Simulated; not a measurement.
# r2SCAN/6-31G(d) (spherical functions) run of C4H12N2 (SMILES CC(C)(N)CN)

Aim: the vertical ionisation energy of C4H12N2 at r2SCAN/6-31G* (spherical functions), from 2 runs. 

The results are computed with an electronic-structure code.

21 further runs of the same task are left out: 21 set aside as unsound or not needed. Runs told in other sessions of the task aren't counted.

## 1. Starting point

C4H12N2: 18 atoms, total charge 0, spin state singlet. As SMILES, `CC(C)(N)CN`. Geometry: relaxed at PBE0-D4/def2-TZVP. This is one conformer, not always the lowest.

Some bond lengths: C1–C2 1.521 Å, C2–C3 1.526 Å, C2–N4 1.464 Å, C2–C5 1.539 Å, C5–N6 1.446 Å, C1–H7 1.091 Å, C1–H8 1.094 Å, C1–H9 1.093 Å, C3–H10 1.094 Å, C3–H11 1.094 Å, C3–H12 1.094 Å, N4–H13 1.014 Å, N4–H14 1.013 Å, C5–H15 1.098 Å, C5–H16 1.094 Å, N6–H17 1.012 Å. Some angles: C1–C2–C3 109.9°, C1–C2–N4 107.8°, C1–C2–C5 110.9°, C3–C2–N4 112.7°, C3–C2–C5 108.7°, N4–C2–C5 106.8°, C2–C5–N6 116.5°, C2–C1–H7 110.9°, C2–C1–H8 110.7°, C2–C1–H9 110.9°.

## 2. A single-point energy at r2SCAN/6-31G(d) (spherical functions)

The input, input.yaml:

```yaml
basis:
  gaussian: {orbitals: 6-31G_st_-spherical.json}
crystal:
  periodic: [false, false, false]
  atoms:
    - {symbol: C, position_ang: [0.301270, -1.355490, 0.576760]}
    - {symbol: C, position_ang: [0.161200, -0.068200, -0.220300]}
    - {symbol: C, position_ang: [1.533350, 0.400300, -0.697460]}
    - {symbol: N, position_ang: [-0.763140, -0.324680, -1.326430]}
    - {symbol: C, position_ang: [-0.469870, 1.043080, 0.637610]}
    - {symbol: "N", position_ang: [-1.790700, 0.780650, 1.164300]}
    - {symbol: H, position_ang: [-0.674710, -1.717820, 0.904560]}
    - {symbol: H, position_ang: [0.762010, -2.139460, -0.031720]}
    - {symbol: H, position_ang: [0.933180, -1.203010, 1.455020]}
    - {symbol: H, position_ang: [2.209070, 0.588530, 0.142120]}
    - {symbol: H, position_ang: [1.998060, -0.351650, -1.341370]}
    - {symbol: H, position_ang: [1.446640, 1.328390, -1.270830]}
    - {symbol: H, position_ang: [-0.761280, 0.458290, -1.971340]}
    - {symbol: H, position_ang: [-0.469550, -1.138890, -1.853300]}
    - {symbol: H, position_ang: [-0.519110, 1.947970, 0.017280]}
    - {symbol: H, position_ang: [0.204060, 1.280450, 1.466690]}
    - {symbol: H, position_ang: [-1.747850, 0.108200, 1.919160]}
    - {symbol: H, position_ang: [-2.352570, 0.363330, 0.429290]}
hamiltonian: {xc: {name: r2SCAN}}
accuracy: high
output: {orbitals: {seedname: orbitals}}
```

The basis set 6-31G* is read from a file made from the Basis Set Exchange's data (not shown).

The run is started by

```bash
dft run input.yaml --threads 1 --pin off --max-ram 3480MiB --events-out events.jsonl --progress --plain --runs-dir runs
```

The log of the run:

```text
Warning: RAYON_NUM_THREADS=1 ignored (pool sized by the plan → 1); use --threads N
Functional definition: r2SCAN
  name "r2SCAN"
  parameter k0 = 0.174
  parameter k1 = 0.065
  parameter a1 = 4.9479
  exchange = r2scan_x(k0 = k0, k1 = k1, a1 = a1)
  correlation = r2scan_c
2838 factors; integrals over basis functions are off by at most 3.5e-9 eV
mean field evaluation 1: about -7305.2057 eV, gradient 7.8e1 eV
mean field evaluation 2: about -7293.6905 eV, gradient 1.0e2 eV
mean field evaluation 4: about -7318.9325 eV, gradient 4.0e0 eV
mean field evaluation 8: about -7318.9633 eV, gradient 7.5e-2 eV
mean field evaluation 16: about -7318.9633 eV, gradient 4.6e-6 eV
mean field -7318.96332133 eV, -268.9669410872 hartree, gradient 8.2e-8 eV, S^2 0.000000; 0 other end points of the search recorded, 0 dependent functions left out
reference -7318.96332193 eV, -268.9669411093 hartree; 25, 25 occupied and 83, 83 virtual orbitals, 2838 factors
Total energy: -7318.96332193 eV, -268.9669411093 hartree
```

Wall time 23 s (1 thread of Arm Neoverse V2, shared host); peak memory 0.46 GiB.

## 3. The doublet cation, same level

The input, in.yaml:

```yaml
basis:
  gaussian:
    orbitals: 6-31G_st_-spherical.json
crystal:
  periodic: [false, false, false]
  atoms:
    - {symbol: C, position_ang: [0.301270, -1.355490, 0.576760]}
    - {symbol: C, position_ang: [0.161200, -0.068200, -0.220300]}
    - {symbol: C, position_ang: [1.533350, 0.400300, -0.697460]}
    - {symbol: "N", position_ang: [-0.763140, -0.324680, -1.326430]}
    - {symbol: C, position_ang: [-0.469870, 1.043080, 0.637610]}
    - {symbol: "N", position_ang: [-1.790700, 0.780650, 1.164300]}
    - {symbol: H, position_ang: [-0.674710, -1.717820, 0.904560]}
    - {symbol: H, position_ang: [0.762010, -2.139460, -0.031720]}
    - {symbol: H, position_ang: [0.933180, -1.203010, 1.455020]}
    - {symbol: H, position_ang: [2.209070, 0.588530, 0.142120]}
    - {symbol: H, position_ang: [1.998060, -0.351650, -1.341370]}
    - {symbol: H, position_ang: [1.446640, 1.328390, -1.270830]}
    - {symbol: H, position_ang: [-0.761280, 0.458290, -1.971340]}
    - {symbol: H, position_ang: [-0.469550, -1.138890, -1.853300]}
    - {symbol: H, position_ang: [-0.519110, 1.947970, 0.017280]}
    - {symbol: H, position_ang: [0.204060, 1.280450, 1.466690]}
    - {symbol: H, position_ang: [-1.747850, 0.108200, 1.919160]}
    - {symbol: H, position_ang: [-2.352570, 0.363330, 0.429290]}
total_charge: 1
magnetization:
  spin_polarized: true
  initial_magnetization: 1
hamiltonian:
  xc: r2scan
accuracy: high
output: {orbitals: {seedname: orbitals}}
```

The basis set 6-31G* is read from a file made from the Basis Set Exchange's data (not shown).

The run is started by

```bash
dft run in.yaml --threads 1 --pin off --max-ram 3480MiB --events-out events.jsonl --progress --plain --runs-dir runs
```

The log of the run, shortened:

```text
Warning: RAYON_NUM_THREADS=1 ignored (pool sized by the plan → 1); use --threads N
[... 7 set-up lines as earlier in the session ...]
2838 factors; integrals over basis functions are off by at most 3.5e-9 eV
mean field evaluation 1: about -7292.4918 eV, gradient 6.2e1 eV
mean field evaluation 2: about -7268.8958 eV, gradient 8.9e1 eV
mean field evaluation 4: about -7307.6526 eV, gradient 2.3e1 eV
mean field evaluation 8: about -7310.7510 eV, gradient 2.3e0 eV
mean field evaluation 16: about -7310.7743 eV, gradient 2.7e-3 eV
mean field evaluation 32: about -7310.7743 eV, gradient 1.5e-7 eV
mean field -7310.77425124 eV, -268.6659983123 hartree, gradient 2.2e-8 eV, S^2 0.753498; 1 other end points of the search recorded, 0 dependent functions left out
reference -7310.77425253 eV, -268.6659983598 hartree; 25, 24 occupied and 83, 84 virtual orbitals, 2838 factors
Total energy: -7310.77425253 eV, -268.6659983598 hartree
```

Run time: 66 s. Hardware: 1 thread of Arm Neoverse V2, shared host; peak memory 0.68 GiB.

## 4. Results

Level: r2SCAN/6-31G* (spherical functions).

| quantity | value |
| --- | --- |
| singlet C4H12N2: total energy | -268.96694 Eh |
| singlet C4H12N2: HOMO energy | -5.02 eV |
| singlet C4H12N2: LUMO energy | 1.70 eV |
| singlet C4H12N2: HOMO–LUMO gap | 6.72 eV |
| doublet cation: total energy | -268.66600 Eh |
| doublet cation: HOMO energy (highest over α and β) | -11.47 eV |
| doublet cation: LUMO energy (lowest over α and β) | -11.18 eV |
| doublet cation: ⟨S²⟩ | 0.753 |
| vertical ionisation energy (to the doublet cation) | 8.189 eV |

What this shows: Removing an electron at fixed nuclei costs 8.19 eV (790 kJ/mol). The negative HOMO energy of the first species, 5.02 eV, lies 3.16 eV below that difference.
